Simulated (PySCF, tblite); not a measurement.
Isomers of C4H7N2 (doublet state). Level: GFN2-xTB in tblite, geometry and Hessian alike; calculated harmonic values, unscaled, isolated species. Errors from tens to a few hundred cm⁻¹ against measured bands are possible. One conformer each. Open shells enter through the occupations alone, without spin polarisation, and single modes of such species can be off by tens of per cent.

Electronic energies: B3LYP/pcH-1 single points on the GFN2-xTB geometries (PySCF, gas phase).

```
               SMILES  electronic energy, lowest = 0 (kJ/mol)
[H]/[C]=C\C(CN)=N\[H]                                   166.0
 [H]/N=C([CH2])\C=N\C                                    58.6
           C=C[N]CN=C                                   101.5
   [H]/N=C(/[CH]N)C=C                                     0.0
   [H]/N=C(\C=C)C[NH]                                   136.2
           N#CCCC[NH]                                    61.7
```

Q: How do GFN2-xTB zero-point energies change the relative energies?

A: 
```json
{"SMILES": "[H]/N=C(/[CH]N)C=C", "ZPE (kJ/mol)": "270.0", "of it from modes above 1550 cm⁻¹": "145.4", "electronic (kJ/mol)": "0.0", "with ZPE, lowest = 0 (kJ/mol)": "0.0", "lowest mode (cm⁻¹)": "57", "rings": "0"}
{"SMILES": "[H]/N=C([CH2])\\C=N\\C", "ZPE (kJ/mol)": "266.2", "of it from modes above 1550 cm⁻¹": "137.8", "electronic (kJ/mol)": "58.6", "with ZPE, lowest = 0 (kJ/mol)": "54.8", "lowest mode (cm⁻¹)": "76", "rings": "0"}
{"SMILES": "N#CCCC[NH]", "ZPE (kJ/mol)": "269.7", "of it from modes above 1550 cm⁻¹": "138.8", "electronic (kJ/mol)": "61.7", "with ZPE, lowest = 0 (kJ/mol)": "61.4", "lowest mode (cm⁻¹)": "80", "rings": "0"}
{"SMILES": "C=C[N]CN=C", "ZPE (kJ/mol)": "264.7", "of it from modes above 1550 cm⁻¹": "134.7", "electronic (kJ/mol)": "101.5", "with ZPE, lowest = 0 (kJ/mol)": "96.1", "lowest mode (cm⁻¹)": "72", "rings": "0"}
{"SMILES": "[H]/N=C(\\C=C)C[NH]", "ZPE (kJ/mol)": "267.3", "of it from modes above 1550 cm⁻¹": "148.4", "electronic (kJ/mol)": "136.2", "with ZPE, lowest = 0 (kJ/mol)": "133.5", "lowest mode (cm⁻¹)": "73", "rings": "0"}
{"SMILES": "[H]/[C]=C\\C(CN)=N\\[H]", "ZPE (kJ/mol)": "268.5", "of it from modes above 1550 cm⁻¹": "162.0", "electronic (kJ/mol)": "166.0", "with ZPE, lowest = 0 (kJ/mol)": "164.4", "lowest mode (cm⁻¹)": "87", "rings": "0"}
```

The zero-point energies span 5.3 kJ/mol, from `C=C[N]CN=C` to `[H]/N=C(/[CH]N)C=C`. The order is unchanged.

Q: And how do the electronic energies of GFN2-xTB itself compare?

A: `[H]/N=C(/[CH]N)C=C` 0.0; `[H]/N=C([CH2])\C=N\C` 35.5; `N#CCCC[NH]` 65.4; `C=C[N]CN=C` 34.2; `[H]/N=C(\C=C)C[NH]` 118.4; `[H]/[C]=C\C(CN)=N\[H]` 169.5 kJ/mol, lowest = 0. Against the energies above, taken from the same isomer `[H]/N=C(/[CH]N)C=C`, the largest difference is 67.3 kJ/mol.

Q: What do entropy and thermal enthalpy add at 298.15 K and 1 bar (rigid rotor, harmonic oscillator, one conformer each)?

A: 
```
               SMILES  point group  symmetry number  S (J/(mol K))  H − H(0) (kJ/mol)  ZPE + H − H(0) − TS (kJ/mol)
 [H]/N=C([CH2])\C=N\C           Cs                1          348.0              21.26                         183.7
           N#CCCC[NH]           C1                1          352.2              21.23                         185.9
           C=C[N]CN=C           C1                1          349.3              20.99                         181.5
   [H]/N=C(\C=C)C[NH]           C1                1          340.3              20.17                         186.0
[H]/[C]=C\C(CN)=N\[H]           C1                1          349.9              21.44                         185.6
```

S holds R ln(2S + 1) for the spin.

Not tabulated: `[H]/N=C(/[CH]N)C=C` (point group not settled).

Wall-clock times with 13 atoms in the input: PySCF (6 runs), 32 to 57 s each. They ran on one thread of various Arm Neoverse and Intel Xeon processors. Each time covers all that its run computed. The hosts were shared with other jobs, which can slow a run.
